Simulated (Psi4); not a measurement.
# USVWN5/cc-pVTZ run of PH (SMILES [PH])

What is the vertical ionisation energy of PH at USVWN5/cc-pVTZ? 

The calculation is run with Psi4 1.11.

2 further runs of the same task are left out: 1 that didn't finish, 1 set aside as unsound or not needed.

## (1) The molecule

PH: 2 atoms, total charge 0, spin state triplet. As SMILES, `[PH]`. The shape is that of a PBE0-D4/def2-TZVP optimisation.

Bond lengths: P1–H2 1.428 Å.

## (2) Energy and gradient at USVWN5/cc-pVTZ

Input file hp.inp:

```
memory 1600 mb

molecule {
  0 3
  P
  H 1 1.42829
  units angstrom
  symmetry c1
}

set globals {
  basis cc-pVTZ
  reference uks
  puream true
  e_convergence 1e-09
  d_convergence 1e-08
  scf_type pk
  dft_radial_points 99
  dft_spherical_points 590
  maxiter 100
}

energy_value, wavefunction = gradient("scf", dft_functional={"name": "SVWN5", "x_functionals": {"LDA_X": {}}, "c_functionals": {"LDA_C_VWN": {}}}, return_wfn=True)
oeprop(wavefunction, "MULLIKEN_CHARGES", "WIBERG_LOWDIN_INDICES", "QUADRUPOLE")
```

On the command line:

```
$ psi4 -n 1 hp.inp hp.out
```

hp.out:

```text
[...]
  Running in c1 symmetry.
[...]
  Nuclear repulsion =    5.557455530774563
[...]
  Multiplicity = 3
[...]
  Nalpha       = 9
  Nbeta        = 7
[...]
    Number of basis functions: 48
[...]
   @UKS iter   1:  -340.56720630569515   -2.50279e-01   6.07066e-03 ADIIS/DIIS
[...]
   @UKS iter   9:  -340.60539061256668   -5.17275e-12   9.92569e-09 DIIS
[...]
   @S^2 Observed:                2.003299283E+00
[...]
    Orbital Energies [Eh]
    ---------------------
    Alpha Occupied:
       1A    -76.052369     2A     -6.307593     3A     -4.559645
       4A     -4.559645     5A     -4.553134     6A     -0.564748
       7A     -0.314973     8A     -0.224623     9A     -0.224623
    Alpha Virtual:
      10A     -0.003617    11A      0.134386    12A      0.208173
      13A      0.208173    14A      0.220760    15A      0.220760
      16A      0.229643    17A      0.230212    18A      0.230212
      19A      0.350095    20A      0.501992    21A      0.748287
      22A      0.748287    23A      1.004955    24A      1.147967
      25A      1.147967    26A      1.150573    27A      1.150573
[...]
  @UKS Final Energy:  -340.60539061256668
   => Energetics <=
    Nuclear Repulsion Energy =              5.5574555307745630
    One-Electron Energy =                -483.0995628086931788
    Two-Electron Energy =                 159.1596194180283987
    DFT Exchange-Correlation Energy =     -22.2229027526764789
    Empirical Dispersion Energy =           0.0000000000000000
    VV10 Nonlocal Energy =                  0.0000000000000000
    Total Energy =                       -340.6053906125666799
[...]
  -Total Gradient:
     Atom            X                  Y                   Z
    ------   -----------------  -----------------  -----------------
       1        0.000000000000    -0.000000000000     0.006334796717
       2       -0.000000000000    -0.000000000000    -0.006334757364
[...]
 Multipole Moments:
 ------------------------------------------------------------------------------------
     Multipole            Electronic (a.u.)      Nuclear  (a.u.)        Total (a.u.)
 ------------------------------------------------------------------------------------
 L = 1.  Multiply by 2.5417464519 to convert [e a0] to [Debye]
 Dipole X            :         -0.0000000            0.0000000           -0.0000000
 Dipole Y            :          0.0000000            0.0000000            0.0000000
 Dipole Z            :         -1.1328226            1.3381952            0.2053726
 Magnitude           :                                                    0.2053726
 L = 2.  Multiply by 1.3450342976 to convert [e a0^2] to [Debye ang]
 Quadrupole XX       :        -10.6786727            0.0000000          -10.6786727
 Quadrupole XY       :          0.0000000            0.0000000            0.0000000
[...]
  Mulliken Charges: (a.u.)
   Center  Symbol    Alpha    Beta     Spin     Total
       1     P     8.55003  6.50615  2.04388 -0.05617
       2     H     0.44997  0.49385 -0.04388  0.05617
   Total alpha =  9.00000, Total beta =  7.00000, Total charge =  0.00000
  Wiberg Bond Indices using Orthogonal Lowdin Orbitals:
  Total Bond Index:
  Irrep: 1 Size: 2 x 2
                 1                   2
[...]
```

It took 5.7 s on 1 thread of Intel Xeon Platinum 8488C (Sapphire Rapids), shared host; peak memory 0.44 GiB.

## (3) The doublet cation, same level

Input file job.py:

```python
import psi4

psi4.set_memory('1600 MB')
psi4.set_num_threads(1)
psi4.core.set_output_file('run.log', False)

mol = psi4.geometry("""
1 2
P      0.00000000     0.00000000    -0.02760890
H      0.00000000     0.00000000     2.67146803
units bohr
symmetry c1
""")

psi4.set_options({
    'basis': 'cc-pVTZ',
    'reference': 'uks',
    'puream': True,
    'e_convergence': 1e-09,
    'd_convergence': 1e-06,
    'scf_type': 'pk',
    'dft_radial_points': 99,
    'dft_spherical_points': 590,
    'maxiter': 150,
    'level_shift': 0.3,
    'level_shift_cutoff': 1e-09,
})

energy_value, wavefunction = psi4.gradient('scf', dft_functional={"name": "SVWN5", "x_functionals": {"LDA_X": {}}, "c_functionals": {"LDA_C_VWN": {}}}, molecule=mol, return_wfn=True)
psi4.oeprop(wavefunction, 'DIPOLE', 'QUADRUPOLE', 'MULLIKEN_CHARGES', title='SCF')
print('gradient / Eh bohr^-1')
print(energy_value.np.round(6))
print(f'energy = {wavefunction.energy():.10f} Eh')
for k, v in sorted(psi4.core.scalar_variables().items()):
    print(f'{k:45s} {v:18.10f}')
```

On the command line:

```
$ python job.py
```

run.log, cut to the lines that bear on the results:

```text
[...]
  Running in c1 symmetry.
[...]
  Nuclear repulsion =    5.557455526100918
[...]
  Multiplicity = 2
[...]
  Nalpha       = 8
  Nbeta        = 7
[...]
    Number of basis functions: 48
[...]
   @UKS iter   1:  -340.21742807951028    9.94993e-02   3.49989e-03 DIIS/ADIIS/SHIFT
[...]
   @UKS iter  10:  -340.22693876132428   -3.61979e-10   1.13350e-07 DIIS/SHIFT
[...]
   @S^2 Observed:                7.519971172E-01
[...]
  @UKS Final Energy:  -340.22693876132428
   => Energetics <=
    Nuclear Repulsion Energy =              5.5574555261009175
    One-Electron Energy =                -477.2592754610027441
    Two-Electron Energy =                 153.3982481839268814
    DFT Exchange-Correlation Energy =     -21.9233670103493523
    Empirical Dispersion Energy =           0.0000000000000000
    VV10 Nonlocal Energy =                  0.0000000000000000
    Total Energy =                       -340.2269387613242770
[...]
  -Total Gradient:
     Atom            X                  Y                   Z
    ------   -----------------  -----------------  -----------------
       1       -0.000000000000    -0.000000000000     0.010598577899
       2        0.000000000000    -0.000000000000    -0.010598539384
[...]
 Multipole Moments:
 ------------------------------------------------------------------------------------
     Multipole            Electronic (a.u.)      Nuclear  (a.u.)        Total (a.u.)
 ------------------------------------------------------------------------------------
 L = 1.  Multiply by 2.5417464519 to convert [e a0] to [Debye]
 Dipole X            :         -0.0000000            0.0000000           -0.0000000
 Dipole Y            :         -0.0000000            0.0000000           -0.0000000
 Dipole Z            :         -0.9637930            1.3381952            0.3744022
 Magnitude           :                                                    0.3744022
 L = 2.  Multiply by 1.3450342976 to convert [e a0^2] to [Debye ang]
 Quadrupole XX       :         -8.2731639            0.0000000           -8.2731639
 Quadrupole XY       :         -0.0935380            0.0000000           -0.0935380
[...]
  Mulliken Charges: (a.u.)
   Center  Symbol    Alpha    Beta     Spin     Total
       1     P     7.59820  6.57814  1.02006  0.82366
       2     H     0.40180  0.42186 -0.02006  0.17634
   Total alpha =  8.00000, Total beta =  7.00000, Total charge =  1.00000
```

Standard output:

```text
gradient / Eh bohr^-1
[[-0.       -0.        0.010599]
 [ 0.       -0.       -0.010599]]
energy = -340.2269387613 Eh
CURRENT ENERGY                                   -340.2269387613
CURRENT REFERENCE ENERGY                         -340.2269387613
DD SOLVATION ENERGY                                 0.0000000000
DFT FUNCTIONAL TOTAL ENERGY                      -340.2269387613
DFT TOTAL ENERGY                                 -340.2269387613
DFT VV10 ENERGY                                     0.0000000000
DFT XC ENERGY                                     -21.9233670103
GRID ELECTRONS ALPHA                                8.0000000001
GRID ELECTRONS BETA                                 7.0000000001
GRID ELECTRONS TOTAL                               15.0000000002
NUCLEAR REPULSION ENERGY                            5.5574555261
ONE-ELECTRON ENERGY                              -477.2592754610
PCM POLARIZATION ENERGY                             0.0000000000
PE ENERGY                                           0.0000000000
SCF ITERATION ENERGY                             -340.2269387613
SCF ITERATIONS                                     10.0000000000
SCF TOTAL ENERGY                                 -340.2269387613
TWO-ELECTRON ENERGY                               153.3982481839
XC GRID RADIAL POINTS                              99.0000000000
XC GRID SPHERICAL POINTS                          590.0000000000
XC GRID TOTAL POINTS                           110470.0000000000
```

It took 5.7 s on 1 thread of Intel Xeon Platinum 8488C (Sapphire Rapids), shared host; peak memory 0.45 GiB.

## (4) Summary of results

At USVWN5/cc-pVTZ:

| quantity | value |
| --- | --- |
| triplet PH: total energy | -340.60539 Eh |
| triplet PH: dipole moment | 0.52 D |
| triplet PH: HOMO energy (highest over α and β) | -6.11 eV |
| triplet PH: LUMO energy (lowest over α and β) | -4.35 eV |
| triplet PH: ⟨S²⟩ | 2.003 |
| triplet PH: largest force on an atom | 0.326 eV/Å |
| doublet cation: total energy | -340.22694 Eh |
| doublet cation: HOMO energy (highest over α and β) | -14.51 eV |
| doublet cation: ⟨S²⟩ | 0.752 |
| doublet cation: largest force on an atom | 0.545 eV/Å |
| vertical ionisation energy (to the doublet cation) | 10.298 eV |

The vertical ionisation energy comes to 10.30 eV (237 kcal/mol). The largest force (triplet PH) is 0.33 eV/Å: the shape isn't a stationary point for this species at this level.
